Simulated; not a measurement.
**Isomers**

Structures of C4H3N, closed shell, relaxed at PBE0-D4/def2-TZVP (vibrations not checked; lower isomers may exist, and structures with a doubtful reference or unclear bonds are left out). Basis: def2-TZVPP; cores frozen in the correlated methods. B3LYP uses VWN-RPA correlation.

Q: Rank them by CCSD(T) energy, lowest first, and give each one's height above the lowest. Links in brackets join atoms within 1.22 times the sum of their covalent radii (1.1 for two metals). (An estimate is asked for; the value comes from the calculation.)
A.
C₄H₃N ([C][N][C][C][CH3])
```
8
angstrom
C -0.5256 -0.8214 1.1419
C -0.0196 -0.0305 0.0425
C 0.4011 0.6271 -0.8717
C 1.2695 1.9837 -2.7578
N 0.8580 1.3409 -1.8641
H -0.4530 -0.2690 2.0819
H 0.0439 -1.7480 1.2466
H -1.5743 -1.0826 0.9806
```
B.
C₄H₃N (N=C=C1C=C1)
```
8
angstrom
C 0.0336 -0.1210 -0.0040
C 0.6156 0.8332 0.6317
N 1.3042 1.6130 1.3020
C -0.2373 -0.9189 -1.1928
C -0.9751 -1.1619 -0.1532
H 0.9560 2.5740 1.2790
H 0.0390 -1.1239 -2.2129
H -1.7629 -1.7176 0.3258
```
C.
C₄H₃N ([CH][C][C][CH][NH])
```
8
angstrom
C 1.0167 2.3970 0.8408
C 0.5721 1.2313 0.4624
N -1.4517 -1.6774 -0.1380
C -0.4791 -0.9650 -0.5586
C 0.0021 0.2110 0.0059
H 1.8266 2.5076 1.5595
H 0.1195 -1.1985 -1.4567
H -1.5795 -2.4775 -0.7520
```
D.
C₄H₃N ([CH2][C][N]1[C][CH]1)
```
8
angstrom
C 1.0402 1.8618 1.1319
C 0.4763 0.8837 0.4813
N -0.0649 -0.0325 -0.1035
C -0.2804 -0.8729 -1.1720
C -1.1175 -1.2256 -0.2062
H 1.9168 1.6859 1.7442
H 0.1633 -0.9517 -2.1507
H 0.6425 2.8681 1.0713
```

A: The calculation gives: A (0.000 eV), B (1.487 eV), C (2.623 eV), D (2.891 eV). Heights count from the lowest.

Q: Do PBE-D4, r2SCAN-D4, PBE0-D4, B3LYP-D4, wB97M-V, HF, MP2 give the same order? (Judge from chemistry; the calculation decides.)

A: By the calculation: All do.

T1 diagnostic: at most 0.024. The restricted Hartree–Fock reference is unstable towards an unrestricted one at one or more of these structures.

For scale, one of the runs: CCSD(T)/def2-TZVPP, 197 basis functions, launched by `dft run in.yaml --threads 2 --pin off --events-out ev --progress --plain --max-ram 4352MiB`. The run took 98 s on 2 CPU threads of an Intel Xeon Platinum 8259CL (shared host), with 2.5 GiB of host memory at its peak.
